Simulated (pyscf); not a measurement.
## Routes from `[OH][Si]([OH])([OH])[CH]([F])[F]`

Candidate steps break at most two bonds and form at most two. Each was searched with GFN2-xTB (tblite) first. PySCF, gas phase, ωB97X-D3(BJ)/def2-SVP geometries. Energies: ωB97M-D3(BJ)/def2-TZVP, kcal/mol, from the reactant's lowest minimum found, singlet surface; ΔG‡ with ideal gas, 1 atm, RRHO with modes under 100 cm⁻¹ raised to 100, one conformer, R ln 2 for chiral ones without a mode under 150 cm⁻¹.

| products | type | ΔE‡ | ΔE | ΔG‡ 298 K | ΔG‡ 900 K | ν‡ (cm⁻¹) |
|---|---|---|---|---|---|---|
| cyclic CH₃FO₃Si (SMILES O[Si]1(O)OC1F) + HF | concerted two-bond exchange | 61.4 | +45.4 | 59.5 | 60.7 | 244i |
| F–CH₂–F + O=Si(OH)–OH | elimination | 69.4 | +34.8 | 67.3 | 69.4 | 1608i |

Row 1: On the product side the descent ends in a bound adduct, 8.2 kcal/mol under the separated species and 25.2 kcal/mol under the saddle at ωB97X-D3(BJ)/def2-TZVP. Row 2: On the product side the descent ends in a complex (not fully relaxed), 7.3 kcal/mol under the separated species and 41.3 kcal/mol under the saddle at ωB97X-D3(BJ)/def2-TZVP. 

Plain bond fissions and candidates not yet searched are not listed, and one of them may be faster. Each barrier is that of the saddle found; lower ones may exist.
